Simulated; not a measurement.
Born–Oppenheimer molecular dynamics of C₂H₇B (10 atoms, charge 0, multiplicity 1). It starts from a relaxed structure.

The calculation used an electronic-structure code, RKS r2SCAN/cc-pVDZ.

| Item | Value |
| --- | --- |
| ensemble | NVT, Langevin thermostat |
| time step | 0.5 fs |
| steps asked | 150 |
| set temperature | 3000 K |
| friction | 0.02 /fs |
| seed | 284410 |

First frame:

```xyz
10
Properties=species:S:1:pos:R:3
B -0.057 -0.106 0.038
C -0.014 0.033 1.594
H -0.990 -0.018 2.102
H 0.705 -0.642 2.088
H 0.386 1.054 1.779
H 0.983 -0.335 -0.549
C -1.368 0.031 -0.800
H -1.670 -1.014 -1.029
H -2.219 0.493 -0.276
H -1.229 0.504 -1.786
```

Problem. What does the run give?

Solution. The run went to its last step.

- steps done: 150
- time covered: 75 fs
- mean temperature over the second half: 2340 K
- spread of the potential energy over the second half: 67.7 meV per atom
- mean potential energy of the second half above the start: 321.6 meV per atom

The mean temperature of the second half is 22 % below the set value. A run of 0.075 ps of so small a system gives no equilibrium averages. The orbitals stay closed-shell, which can raise the energy where a bond breaks towards radicals; this wasn't checked here.

Problem. What happens to the structure?

Solution. Parted: C7–H10 1.10 → 1.40 Å. It ends as C2H6B + H. Pairs count as bonded within 1.25 times the sum of covalent radii (0.12 Å more for H–H). Another seed would give other details.

Problem. How do temperature and energy run in time?

Solution. 
```json
{"time (fs)": "0", "T (K)": "2700", "potential energy less start (eV)": "0.000"}
{"time (fs)": "2.5", "T (K)": "1573", "potential energy less start (eV)": "1.561"}
{"time (fs)": "5", "T (K)": "1864", "potential energy less start (eV)": "1.889"}
{"time (fs)": "7.5", "T (K)": "1425", "potential energy less start (eV)": "2.794"}
{"time (fs)": "10", "T (K)": "1357", "potential energy less start (eV)": "2.982"}
{"time (fs)": "12.5", "T (K)": "2577", "potential energy less start (eV)": "1.449"}
{"time (fs)": "15", "T (K)": "1833", "potential energy less start (eV)": "1.976"}
{"time (fs)": "17.5", "T (K)": "1781", "potential energy less start (eV)": "2.183"}
{"time (fs)": "20", "T (K)": "1877", "potential energy less start (eV)": "2.396"}
{"time (fs)": "22.5", "T (K)": "1680", "potential energy less start (eV)": "2.540"}
{"time (fs)": "25", "T (K)": "2608", "potential energy less start (eV)": "1.615"}
{"time (fs)": "27.5", "T (K)": "2622", "potential energy less start (eV)": "1.733"}
{"time (fs)": "30", "T (K)": "2735", "potential energy less start (eV)": "1.997"}
{"time (fs)": "32.5", "T (K)": "2113", "potential energy less start (eV)": "2.533"}
{"time (fs)": "35", "T (K)": "2061", "potential energy less start (eV)": "2.758"}
{"time (fs)": "37.5", "T (K)": "2568", "potential energy less start (eV)": "2.508"}
{"time (fs)": "40", "T (K)": "2622", "potential energy less start (eV)": "2.504"}
{"time (fs)": "42.5", "T (K)": "2190", "potential energy less start (eV)": "2.972"}
{"time (fs)": "45", "T (K)": "1557", "potential energy less start (eV)": "4.315"}
{"time (fs)": "47.5", "T (K)": "2518", "potential energy less start (eV)": "3.407"}
{"time (fs)": "50", "T (K)": "2861", "potential energy less start (eV)": "2.778"}
{"time (fs)": "52.5", "T (K)": "2662", "potential energy less start (eV)": "2.940"}
{"time (fs)": "55", "T (K)": "1787", "potential energy less start (eV)": "3.795"}
{"time (fs)": "57.5", "T (K)": "1438", "potential energy less start (eV)": "4.549"}
{"time (fs)": "60", "T (K)": "1988", "potential energy less start (eV)": "4.153"}
{"time (fs)": "62.5", "T (K)": "2678", "potential energy less start (eV)": "2.780"}
{"time (fs)": "65", "T (K)": "2728", "potential energy less start (eV)": "3.001"}
{"time (fs)": "67.5", "T (K)": "2631", "potential energy less start (eV)": "2.435"}
{"time (fs)": "70", "T (K)": "2404", "potential energy less start (eV)": "2.663"}
{"time (fs)": "72.5", "T (K)": "1875", "potential energy less start (eV)": "3.180"}
{"time (fs)": "75", "T (K)": "2309", "potential energy less start (eV)": "2.961"}
```

Time of the run: 2.8 min on 1 thread of AMD EPYC 9R45 96-Core Processor (Zen 5), on a shared host, peak memory 0.14 GiB.
